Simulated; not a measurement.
Relaxed structures of C2H4OS, singlet (PBE0-D4/def2-TZVP; forces vanish, vibrations not checked; lower isomers may exist, and structures with a doubtful reference or unclear bonds are left out; Å). Basis: def2-TZVPP; cores frozen in the correlated methods.

Question: Rank them by CCSD(T) energy, lowest first, and give each one's height above the lowest. Links in brackets join atoms within 1.22 times the sum of their covalent radii (1.1 for two metals). (To be estimated.)
A.
C₂H₄OS (CC(=O)S)
```
8
angstrom
C 0.2040 0.6235 -0.4174
C 0.1832 -0.6346 0.4028
O 0.1667 -0.6607 1.5993
S 0.2209 -2.1160 -0.6011
H -0.2306 1.4358 0.1638
H -0.3265 0.5015 -1.3625
H 1.2452 0.8708 -0.6429
H 0.2688 -2.9477 0.4518
```
B.
C₂H₄OS (CC1OS1)
```
8
angstrom
C 0.1300 0.7344 -0.4516
C -0.3368 -0.4400 0.3396
O 0.4961 -0.8864 1.3623
S 0.3797 -2.0413 0.0926
H -0.0463 1.6521 0.1178
H -0.4217 0.8063 -1.3910
H 1.1949 0.6446 -0.6657
H -1.3960 -0.4697 0.5961
```
C.
C₂H₄OS (C=CSO)
```
8
angstrom
C 0.0231 0.8874 -0.6592
C -0.1136 -0.0367 0.2865
O 0.9316 -1.4530 2.2412
S 1.1047 -1.2310 0.6084
H -0.8036 1.5363 -0.9213
H 0.3805 -2.2321 2.3714
H 0.9480 1.0048 -1.2127
H -1.0324 -0.1438 0.8572
```
D.
C₂H₄OS (C=COS)
```
8
angstrom
C 0.2947 0.9609 -0.0782
C -0.1139 -0.2434 0.2807
O 0.7812 -1.2040 0.6741
S 0.2225 -2.7605 0.6919
H -0.4362 1.7119 -0.3426
H 0.3954 -3.0413 -0.6181
H 1.3453 1.2207 -0.1011
H -1.1549 -0.5519 0.3116
```

Answer: By the calculation: A (0.0 kJ/mol), C (142.9 kJ/mol), B (164.9 kJ/mol), D (178.7 kJ/mol). Heights count from the lowest.

T1 diagnostic: at most 0.016.

For scale, one of the runs: CCSD(T)/def2-TZVPP, 191 basis functions, launched by `dft run in.yaml --threads 2 --pin off --events-out ev --progress --plain --max-ram 4352MiB`. The run took 47 s on 2 CPU threads of an Arm Neoverse V2 (shared host), with 2.1 GiB of host memory at its peak.
